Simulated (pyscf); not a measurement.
Single points on ωB97X-D3(BJ)/def2-SVP structures (PySCF, gas phase). Correlated levels are frozen-core, on RHF or UHF. ΔMP2 is the change of the MP2 total energy from the triple- to the quadruple-zeta basis.

Task: PBE/def2-TZVP puts the barrier of HF (SMILES F) + HO–GeH₂–F (SMILES [OH][GeH2][F]) → F–GeH₂–F (SMILES [F][GeH2][F]) + H₂O (SMILES O) (four-centre exchange; singlet surface; F–H, Ge–O broken, F–Ge, H–O formed) at 0.04 eV and the reaction energy at -0.32 eV, from the separated reactants. What do r²SCAN/def2-TZVP, ωB97M-D3(BJ)/def2-TZVP, CCSD(T)/def2-TZVPP + ΔMP2(QZVPP) give on the same structures?

Result: r²SCAN: ΔE‡ = 0.05 eV, ΔE = -0.33 eV; ωB97M-D3(BJ): ΔE‡ = 0.19 eV, ΔE = -0.31 eV; CCSD(T): ΔE‡ = 0.33 eV, ΔE = -0.26 eV. PBE's barrier lies under all of them, by 0.01 to 0.29 eV. Its reaction energy lies close to those of the two other functionals and is slightly more negative than that of CCSD(T). On the reactant side the descent ends in a bound adduct, 0.37 eV under the separated species and 0.56 eV under the saddle at ωB97X-D3(BJ)/def2-TZVP. On the product side the descent ends in a complex, 0.26 eV under the separated species and 0.75 eV under the saddle at ωB97X-D3(BJ)/def2-TZVP. At ωB97X-D3(BJ) the barrier from the zero used here is 0.19 eV. This is the saddle that the search found; another between the same sides may lie lower. The CCSD(T) − MP2 part came from the unnamed code, without density fitting, on the same reference. The frozen core leaves the outer d or s,p core shells of the metals and heavy elements correlated in the MP2 and CC values, and def2-TZVPP describes them poorly, which can shift differences by a few kcal/mol. Elements up to Kr have no core potential and no relativistic terms here.
